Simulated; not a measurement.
**CH4OSi (SMILES CO[SiH]) at BLYP/aug-cc-pVDZ**

Aim: the energy change on altering one bond length of CH4OSi at BLYP/aug-cc-pVDZ, from 2 runs. 

Program for the calculation: unnamed code.

57 further runs of the same task are left out: 57 set aside as unsound or not needed. Runs told in other sessions of the task aren't counted.

### Step 1. The structure to begin with

The species is CH4OSi (7 atoms), meant as a singlet with charge 0. As SMILES, `CO[SiH]`. The shape is that of a PBE0-D4/def2-TZVP optimisation. This is one conformer, not always the lowest.

Bond lengths: C1–O2 1.410 Å, O2–Si3 1.639 Å, C1–H4 1.092 Å, C1–H5 1.095 Å, C1–H6 1.092 Å, Si3–H7 1.552 Å. Angles: C1–O2–Si3 130.6°, O2–C1–H4 109.2°, O2–C1–H5 110.9°, O2–C1–H6 109.2°, O2–Si3–H7 97.1°, H4–C1–H5 109.5°, H4–C1–H6 108.5°, H5–C1–H6 109.5°.

### Step 2. The energy at BLYP/aug-cc-pVDZ

The input, run.yaml:

```yaml
crystal:
  periodic: [false, false, false]
  atoms:
    - {symbol: C, position_ang: [-0.512400, 0.485500, -0.338500]}
    - {symbol: O, position_ang: [-0.443200, -0.446500, 0.717600]}
    - {symbol: Si, position_ang: [0.796900, -1.387300, 1.229900]}
    - {symbol: H, position_ang: [-1.296400, 0.180800, -1.035500]}
    - {symbol: H, position_ang: [0.443800, 0.547500, -0.868700]}
    - {symbol: H, position_ang: [-0.769300, 1.467500, 0.065400]}
    - {symbol: H, position_ang: [1.841700, -0.915600, 0.184100]}
basis:
  gaussian:
    orbitals: aug-cc-pVDZ
hamiltonian:
  xc: {name: BLYP}
accuracy: high
output: {orbitals: {seedname: orbitals}}
```

On the command line:

```sh
$ dft run run.yaml --threads 1 --pin off --max-ram 3480MiB --events-out events.jsonl --progress --plain --runs-dir runs
```

Standard output:

```text
Warning: RAYON_NUM_THREADS=1 ignored (pool sized by the plan → 1); use --threads N
Functional definition: BLYP
  name "BLYP"
  parameter beta = 0.0042
  parameter a = 0.04918
  parameter b = 0.132
  parameter c = 0.2533
  parameter d = 0.349
  exchange = b88_x(beta = beta)
  correlation = lyp_c(a = a, b = b, c = c, d = d)
2191 factors; integrals over basis functions are off by at most 3.5e-9 eV
mean field evaluation 1: about -11015.2563 eV, gradient 6.7e1 eV
mean field evaluation 2: about -10916.2826 eV, gradient 2.0e2 eV
mean field evaluation 4: about -11024.3589 eV, gradient 2.3e1 eV
mean field evaluation 8: about -11025.3108 eV, gradient 2.5e-1 eV
mean field evaluation 16: about -11025.3110 eV, gradient 3.4e-5 eV
mean field -11025.31099257 eV, -405.1727057529 hartree, gradient 4.2e-8 eV, S^2 0.000000; 0 other end points of the search recorded, 0 dependent functions left out
reference -11025.31104953 eV, -405.1727078460 hartree; 16, 16 occupied and 93, 93 virtual orbitals, 2191 factors
Total energy: -11025.31104953 eV, -405.1727078460 hartree
```

Run time: 9.9 s. Hardware: 1 thread of Arm Neoverse V2, shared host; peak memory 0.29 GiB.

### Step 3. The distorted shape, same level

The input, run.yaml:

```yaml
crystal:
  periodic: [false, false, false]
  atoms:
    - {symbol: C, position_ang: [-0.990525, 0.454498, -0.073386]}
    - {symbol: O, position_ang: [-0.921325, -0.477502, 0.982714]}
    - {symbol: Si, position_ang: [0.318775, -1.418302, 1.495014]}
    - {symbol: H, position_ang: [-1.774525, 0.149798, -0.770386]}
    - {symbol: H, position_ang: [0.443800, 0.547500, -0.868700]}
    - {symbol: H, position_ang: [-1.247425, 1.436498, 0.330514]}
    - {symbol: H, position_ang: [1.363575, -0.946602, 0.449214]}
basis:
  gaussian:
    orbitals: aug-cc-pVDZ
hamiltonian:
  xc: {name: BLYP}
accuracy: high
output:
  orbitals: {seedname: orbitals}
```

On the command line:

```sh
$ dft run run.yaml --threads 1 --pin off --max-ram 3480MiB --events-out events.jsonl --progress --plain --runs-dir runs
```

Standard output:

```text
Warning: RAYON_NUM_THREADS=1 ignored (pool sized by the plan → 1); use --threads N
[... 9 set-up lines as earlier in the session ...]
2206 factors; integrals over basis functions are off by at most 3.4e-9 eV
mean field evaluation 1: about -11012.7232 eV, gradient 6.8e1 eV
mean field evaluation 2: about -10902.8571 eV, gradient 2.0e2 eV
mean field evaluation 4: about -11021.8613 eV, gradient 2.9e1 eV
mean field evaluation 8: about -11023.6066 eV, gradient 3.9e-1 eV
mean field evaluation 16: about -11023.6071 eV, gradient 7.3e-5 eV
mean field -11023.60707688 eV, -405.1100880061 hartree, gradient 4.2e-8 eV, S^2 0.000000; 0 other end points of the search recorded, 0 dependent functions left out
reference -11023.60713268 eV, -405.1100900566 hartree; 16, 16 occupied and 93, 93 virtual orbitals, 2206 factors
Total energy: -11023.60713268 eV, -405.1100900566 hartree
```

It took 9.9 s on 1 thread of Arm Neoverse V2, shared host; peak memory 0.3 GiB.

### Step 4. Outcome

Level: BLYP/aug-cc-pVDZ.

| quantity | value |
| --- | --- |
| first shape: total energy | -405.17271 Eh |
| first shape: HOMO energy | -5.39 eV |
| first shape: LUMO energy | -2.74 eV |
| first shape: HOMO–LUMO gap | 2.64 eV |
| distorted shape: total energy | -405.11009 Eh |
| distorted shape: HOMO energy | -5.48 eV |
| distorted shape: LUMO energy | -2.86 eV |
| distorted shape: HOMO–LUMO gap | 2.62 eV |
| energy change with the C1–H5 bond stretched from 1.095 to 1.643 Å | 1.704 eV |

One bond (distorted shape) is far stretched, which a spin-restricted single reference describes badly; a broken-symmetry solution may lie lower. With the C1–H5 bond stretched from 1.095 to 1.643 Å the energy rises by 1.70 eV (39 kcal/mol). The first shape isn't relaxed at this level, so the change isn't measured from a minimum. 
